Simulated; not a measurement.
System: chalcopyrite AgGaSe2. Method: PBE-D4 (plane waves, PAW).

Numerical settings: plane-wave cutoff 520 eV, 8×8×8 k mesh, Fermi–Dirac smearing 0.01 eV, no spin polarisation, scalar-relativistic PAW data made under PBE.

The volume scan:

| V (Å³/atom) | E − E_lowest (meV/atom) | P (GPa) |
|---|---|---|
| 23.561 | 7.68 | 2.606 |
| 24.052 | 1.84 | 1.229 |
| 24.543 | 0.00 | -0.003 |
| 25.033 | 1.73 | -1.103 |
| 25.524 | 6.63 | -2.080 |

### Question
Fit the third-order Birch–Murnaghan equation and give B0 and B′.

### Answer
V0 = 24.541 Å³/atom, B0 = 58.1 GPa, B′ = 4.7 (fit to the energies at full precision).

Shape and atoms are relaxed at each volume.

Computed values are for the static lattice.
